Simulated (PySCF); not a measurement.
Intended: CH$_{3}$F, charge -1, doublet, at the geometry of the source list (a state made from the parent by changing its charge; the spin is typed, not shown lowest) (in this run its highest filled SCF level lies above zero, so its values depend strongly on the basis, on diffuse functions most of all), MP2/cc-pVDZ run with PySCF.

PySCF was given this input:
```python
from pyscf import gto, scf, mp

mol = gto.Mole()
mol.atom = '''
    C    -0.068600    0.010300    0.007200
    F     1.272400   -0.191100   -0.132900
    H    -0.326100   -0.144400    1.055800
    H    -0.290900    1.033000   -0.300300
    H    -0.586800   -0.707800   -0.629800
'''
mol.basis = 'cc-pvdz'
mol.charge = -1
mol.spin = 1
mol.verbose = 4
mol.unit = 'Bohr'
mol.build()

mf = scf.UHF(mol)
mf.kernel()

pt = mp.MP2(mf)
pt.kernel()
print('E(MP2) = %.10f' % pt.e_tot)
```

What the program printed (banner, timings and long lists left out):

```
PySCF version 2.14.0

[INPUT] verbose = 4
[INPUT] num. atoms = 5
[INPUT] num. electrons = 19
[INPUT] charge = -1
[INPUT] spin (= nelec alpha-beta = 2S) = 1
[INPUT] symmetry False subgroup None
[INPUT] Mole.unit = Bohr
[INPUT] Symbol           X                Y                Z      unit          X                Y                Z       unit  Magmom
[INPUT]  1 C     -0.036301556669   0.005450525272   0.003810075919 AA   -0.068600000000   0.010300000000   0.007200000000 Bohr   0.0
[INPUT]  2 F      0.673325083175  -0.101125765007  -0.070327651331 AA    1.272400000000  -0.191100000000  -0.132900000000 Bohr   0.0
[INPUT]  3 H     -0.172564688481  -0.076413189257   0.558705299289 AA   -0.326100000000  -0.144400000000   1.055800000000 Bohr   0.0
[INPUT]  4 H     -0.153937650657   0.546640058880  -0.158911916439 AA   -0.290900000000   1.033000000000  -0.300300000000 Bohr   0.0
[INPUT]  5 H     -0.310521187368  -0.374551629889  -0.333275807437 AA   -0.586800000000  -0.707800000000  -0.629800000000 Bohr   0.0

nuclear repulsion = 71.3327053914683
number of shells = 19
number of NR pGTOs = 73
number of NR cGTOs = 43
basis = cc-pvdz
ecp = {}

******** <class 'pyscf.scf.uhf.UHF'> ********
method = UHF
initial guess = minao
damping factor = 0
level_shift factor = 0
DIIS = <class 'pyscf.scf.diis.CDIIS'>
diis_start_cycle = 1
diis_space = 8
diis_damp = 0
SCF conv_tol = 1e-09
SCF conv_tol_grad = None
SCF max_cycles = 50
direct_scf = True
direct_scf_tol = 1e-13
number electrons alpha = 10  beta = 9
Set gradient conv threshold to 3.16228e-05
init E= -142.505860821396

cycle= 1 E= -135.137359570757  delta_E= 7.37  |g|= 0.578  |ddm|= 16.8
cycle= 2 E= -135.236277975288  delta_E= -0.0989  |g|= 0.259  |ddm|= 8.12
cycle= 3 E= -135.254205679388  delta_E= -0.0179  |g|= 0.0296  |ddm|= 0.385
cycle= 4 E= -135.254818671214  delta_E= -0.000613  |g|= 0.008  |ddm|= 0.847
cycle= 5 E= -135.254873980942  delta_E= -5.53e-05  |g|= 0.00276  |ddm|= 0.16
cycle= 6 E= -135.254891601821  delta_E= -1.76e-05  |g|= 0.00119  |ddm|= 0.0706
cycle= 7 E= -135.254895759157  delta_E= -4.16e-06  |g|= 0.000335  |ddm|= 0.0379
cycle= 8 E= -135.254896034511  delta_E= -2.75e-07  |g|= 6.17e-05  |ddm|= 0.00777
cycle= 9 E= -135.254896042765  delta_E= -8.25e-09  |g|= 1.91e-05  |ddm|= 0.00144
cycle= 10 E= -135.254896043857  delta_E= -1.09e-09  |g|= 6.11e-06  |ddm|= 0.000819
cycle= 11 E= -135.254896043973  delta_E= -1.16e-10  |g|= 7.82e-07  |ddm|= 0.000423
Extra cycle  E= -135.254896043973  delta_E= -2.84e-13  |g|= 3.76e-07  |ddm|= 3e-05
converged SCF energy = -135.254896043973  <S^2> = 0.75490494  2S+1 = 2.0048989

******** <class 'pyscf.mp.ump2.UMP2'> ********
nocc = (np.int64(10), np.int64(9)), nmo = (43, 43)
E(UMP2) = -135.574644294531  E_corr = -0.319748250557486
E(SCS-UMP2) = -135.561403205266  E_corr = -0.306507161292865
E_corr(same-spin) = -0.0890662377416754
E_corr(oppo-spin) = -0.230682012815811
E(MP2) = -135.5746442945
```

Diagnose this run.

unit='Bohr' was typed over coordinates in ångström. The run ends without an error, but with the wrong result: -135.57464 Eh against -139.21431 Eh for the correct input (3.64 Eh). Signs: nuclear repulsion 71.33 Eh in place of 37.75 Eh; MP2 correlation energy -0.3197 Eh in place of -0.3514 Eh. Mend: drop the unit.
```diff
 mol.spin = 1
-mol.unit = 'Bohr'
 mol.build()
```
